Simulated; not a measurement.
Born–Oppenheimer molecular dynamics of CH4 + F (6 atoms, charge -1, multiplicity 1). It starts from a relaxed structure.

Method: RKS PBE0/def2-SVP.

* ensemble: NVT, Langevin thermostat
* time step: 1 fs
* steps asked: 150
* set temperature: 300 K
* friction: 0.01 /fs
* temperature schedule: 37 steps to 300 K, then 113 steps to 10 K
* seed: 609265

Frames 1 fs apart, positions in Å.

Velocities at 0.0 fs (Å/ps):

```
F 1.34 0.05 1.55
C -0.88 -4.20 -0.66
H -3.72 24.35 -12.70
H -8.23 27.58 -1.16
H 2.68 27.50 2.06
H -5.52 -30.33 -9.62
```

```xyz
6
Properties=species:S:1:pos:R:3 time_fs=0.0 energy_less_start_eV=0.000 T=250
F -0.986 0.241 -2.015
C 0.194 -0.048 0.396
H -0.436 0.362 1.210
H 1.169 0.476 0.444
H -0.326 0.079 -0.671
H 0.384 -1.112 0.637
6
Properties=species:S:1:pos:R:3 time_fs=1.0 energy_less_start_eV=0.021 T=233
F -0.984 0.241 -2.014
C 0.193 -0.052 0.396
H -0.439 0.387 1.197
H 1.160 0.504 0.443
H -0.325 0.106 -0.672
H 0.379 -1.143 0.631
6
Properties=species:S:1:pos:R:3 time_fs=2.0 energy_less_start_eV=0.069 T=186
F -0.982 0.242 -2.013
C 0.191 -0.056 0.395
H -0.444 0.411 1.181
H 1.148 0.530 0.444
H -0.323 0.128 -0.672
H 0.374 -1.167 0.625
6
Properties=species:S:1:pos:R:3 time_fs=3.0 energy_less_start_eV=0.113 T=129
F -0.979 0.242 -2.011
C 0.190 -0.060 0.395
H -0.448 0.430 1.165
H 1.134 0.555 0.444
H -0.320 0.144 -0.671
H 0.370 -1.177 0.616
6
Properties=species:S:1:pos:R:3 time_fs=4.0 energy_less_start_eV=0.131 T=96
F -0.977 0.243 -2.010
C 0.189 -0.064 0.395
H -0.451 0.442 1.149
H 1.118 0.572 0.443
H -0.318 0.153 -0.672
H 0.366 -1.171 0.605
6
Properties=species:S:1:pos:R:3 time_fs=5.0 energy_less_start_eV=0.134 T=103
F -0.974 0.243 -2.008
C 0.189 -0.067 0.395
H -0.455 0.447 1.132
H 1.099 0.581 0.444
H -0.319 0.155 -0.676
H 0.362 -1.153 0.597
6
Properties=species:S:1:pos:R:3 time_fs=6.0 energy_less_start_eV=0.148 T=108
F -0.972 0.243 -2.007
C 0.189 -0.070 0.396
H -0.456 0.447 1.117
H 1.078 0.582 0.441
H -0.322 0.150 -0.682
H 0.357 -1.128 0.590
6
Properties=species:S:1:pos:R:3 time_fs=7.0 energy_less_start_eV=0.178 T=83
F -0.969 0.243 -2.005
C 0.188 -0.071 0.397
H -0.459 0.443 1.110
H 1.061 0.576 0.437
H -0.324 0.138 -0.689
H 0.352 -1.105 0.583
6
Properties=species:S:1:pos:R:3 time_fs=8.0 energy_less_start_eV=0.185 T=83
F -0.966 0.244 -2.002
C 0.185 -0.070 0.396
H -0.468 0.438 1.109
H 1.054 0.568 0.433
H -0.326 0.121 -0.694
H 0.351 -1.092 0.581
6
Properties=species:S:1:pos:R:3 time_fs=9.0 energy_less_start_eV=0.143 T=139
F -0.963 0.244 -1.999
C 0.182 -0.067 0.394
H -0.484 0.430 1.112
H 1.056 0.560 0.432
H -0.327 0.098 -0.697
H 0.354 -1.095 0.584
6
Properties=species:S:1:pos:R:3 time_fs=10.0 energy_less_start_eV=0.077 T=226
F -0.961 0.246 -1.996
C 0.176 -0.061 0.391
H -0.504 0.416 1.116
H 1.067 0.554 0.435
H -0.327 0.074 -0.699
H 0.362 -1.111 0.593
6
Properties=species:S:1:pos:R:3 time_fs=11.0 energy_less_start_eV=0.042 T=249
F -0.960 0.247 -1.994
C 0.170 -0.055 0.388
H -0.524 0.396 1.120
H 1.087 0.551 0.440
H -0.326 0.050 -0.699
H 0.371 -1.135 0.605
```

Of the whole run (150 fs, mean temperature of the second half 276 K): The schedule's set-point averaged 106 K over the second half and the system 276 K, so it lags behind the ramp. A run of 0.15 ps of so small a system gives no equilibrium averages. Limits of this set-up: an anion without diffuse functions, the dipole of an ion depends on the origin.

Run time: 110 s on 1 CPU thread of a shared host.
